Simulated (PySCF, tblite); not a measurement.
Isomers of C5H11P. Method: GFN2-xTB as coded in tblite; computed harmonic values from a numerical Hessian at the method's own geometry, unscaled. Errors from tens to a few hundred cm⁻¹ against measured bands are possible. Modes of hydrogen on phosphorus can be 10 to 20 % off. One conformer each.

Electronic energies: PBE0-D3(BJ)/def2-SVP at its own geometries (PySCF, gas phase).

```tsv
SMILES	electronic energy, lowest = 0 (kJ/mol)
C=CCPCC	31.4
CCCP1CC1	0.0
CCPC1CC1	34.3
```

Task: How do GFN2-xTB zero-point energies change the relative energies?

Result: 
```json
{"SMILES": "CCCP1CC1", "ZPE (kJ/mol)": "385.8", "of it from modes above 1550 cm⁻¹": "198.0", "electronic (kJ/mol)": "0.0", "with ZPE, lowest = 0 (kJ/mol)": "0.0", "lowest mode (cm⁻¹)": "56", "rings": "1"}
{"SMILES": "C=CCPCC", "ZPE (kJ/mol)": "375.3", "of it from modes above 1550 cm⁻¹": "203.6", "electronic (kJ/mol)": "31.4", "with ZPE, lowest = 0 (kJ/mol)": "20.8", "lowest mode (cm⁻¹)": "50", "rings": "0"}
{"SMILES": "CCPC1CC1", "ZPE (kJ/mol)": "380.7", "of it from modes above 1550 cm⁻¹": "194.5", "electronic (kJ/mol)": "34.3", "with ZPE, lowest = 0 (kJ/mol)": "29.2", "lowest mode (cm⁻¹)": "62", "rings": "1"}
```

The zero-point energies span 10.5 kJ/mol, from `C=CCPCC` to `CCCP1CC1`. The order is unchanged.

Task: And how do the electronic energies of GFN2-xTB itself compare?

Result: `CCCP1CC1` 0.0; `C=CCPCC` 35.7; `CCPC1CC1` 11.4 kJ/mol, lowest = 0. Against the energies above, taken from the same isomer `CCCP1CC1`, the largest difference is 22.9 kJ/mol. The two levels were optimised apart and needn't hold the same conformer.

Task: What do entropy and thermal enthalpy add at 298.15 K and 1 bar (rigid rotor, harmonic oscillator, one conformer each)?

Result: 
| SMILES | point group | symmetry number | S (J/(mol K)) | H − H(0) (kJ/mol) | ZPE + H − H(0) − TS (kJ/mol) |
| --- | --- | --- | --- | --- | --- |
| CCCP1CC1 | C1 | 1 | 360.2 | 22.75 | 301.2 |
| C=CCPCC | C1 | 1 | 384.7 | 25.28 | 285.8 |
| CCPC1CC1 | C1 | 1 | 366.0 | 23.27 | 294.8 |

Wall time of the runs with 17 atoms in the input: PBE0-D3(BJ)/def2-SVP geometry optimisation in PySCF (3 runs), 24 to 58 s each. They ran on one thread of various AMD EPYC, Arm Neoverse and Intel Xeon processors. The times give a sense of scale. The hosts were shared with other jobs.
